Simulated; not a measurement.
Cost and result for the atomization energy of C3H8O2, SMILES `COCCO` (13 atoms, 12 bonds).

```xyz
13

C    -0.548   -1.637    0.175
O    -0.778   -0.515   -0.639
C    -0.624    0.718    0.031
C     0.834    1.106    0.148
O     1.450    1.138   -1.116
H    -0.739   -2.521   -0.433
H     0.484   -1.684    0.546
H    -1.227   -1.644    1.037
H    -1.148    1.457   -0.580
H    -1.098    0.684    1.023
H     0.911    2.108    0.580
H     1.362    0.418    0.825
H     1.121    0.371   -1.598
```

Charge 0, multiplicity 1. The structure was optimised at the PBE0-D4/def2-TZVP level. It is one conformer, not always the lowest. Program: an electronic-structure code. Hardware: A = 2 threads of an AMD EPYC 7R13 on a shared host; B = 2 threads of an AMD EPYC 7R13 on a shared host and a share of an NVIDIA H100 80 GB. Times are those of one run each, without the atoms' runs, and a repeat can differ threefold. Electronic energies, without spin–orbit coupling; frozen cores. CCSD(T)/CBS adds CCSD(T) − MP2 in def2-TZVPP to the MP2 limit, and its time is that of the two runs behind it. T1 = 0.010. B3LYP takes the VWN-RPA correlation (the form of Gaussian; ORCA's B3LYP/G).

CCSD(T)/CBS is a level of theory with its own doubt, some kJ/mol a heavy atom from the limit and from the frozen cores, so smaller differences don't rank the functionals.

```tsv
level	functions	wall time
PBE-D4/def2-TZVPP (with forces) [A]	267	3.7 s
PBE0-D4/def2-TZVPP [A]	267	4.6 s
r2SCAN-D4/def2-TZVPP (with forces) [A]	267	6.5 s
B3LYP-D4/def2-TZVPP (with forces) [A]	267	7.5 s
B2PLYP/def2-TZVPP [A]	267	8.5 s
MP2/def2-QZVPP [B]	525	10 s
CCSD(T)/def2-TZVPP [B]	267	10 s
ωB97X-V/def2-TZVPP [A]	267	11 s
ωB97M-V/def2-TZVPP (with forces) [A]	267	15 s
CCSD(T)/CBS(def2)	–	20 s
```

(1) What atomization energy does each give, and how far from CCSD(T)/CBS? (Estimate.)

Results:

(1) The calculation gave: 
| level | atomization (kJ/mol) | difference from CCSD(T)/CBS | per bond |
| --- | --- | --- | --- |
| PBE-D4/def2-TZVPP (with forces) [A] | 5104.6 | 108.7 | 9.1 |
| PBE0-D4/def2-TZVPP [A] | 5002.0 | 6.1 | 0.5 |
| r2SCAN-D4/def2-TZVPP (with forces) [A] | 4996.9 | 1.0 | 0.1 |
| B3LYP-D4/def2-TZVPP (with forces) [A] | 4987.6 | -8.3 | -0.7 |
| B2PLYP/def2-TZVPP [A] | 4939.4 | -56.5 | -4.7 |
| MP2/def2-QZVPP [B] | 5021.4 | 25.5 | 2.1 |
| CCSD(T)/def2-TZVPP [B] | 4873.3 | -122.6 | -10.2 |
| ωB97X-V/def2-TZVPP [A] | 4997.0 | 1.1 | 0.1 |
| ωB97M-V/def2-TZVPP (with forces) [A] | 5004.2 | 8.3 | 0.7 |
| CCSD(T)/CBS(def2) | 4995.9 | 0.0 | 0.0 |

From PBE to PBE0 (25 % exact exchange), in def2-TZVPP and without D4, the atomization energy moves by −99.2 kJ/mol: exact exchange takes away binding that semilocal exchange gives to molecules. The D4 term adds +32.1 kJ/mol with B3LYP and +16.9 kJ/mol with PBE0; it sums over pairs of atoms, weighted by their polarisabilities, and B3LYP, whose exchange is more repulsive, gets the larger term. In def2-TZVPP, CCSD(T) changes the Hartree–Fock value by +1291.5 kJ/mol (the triples alone add +70.7 kJ/mol) and MP2 changes it by +1367.4 kJ/mol; breaking electron pairs costs correlation energy, which Hartree–Fock lacks.
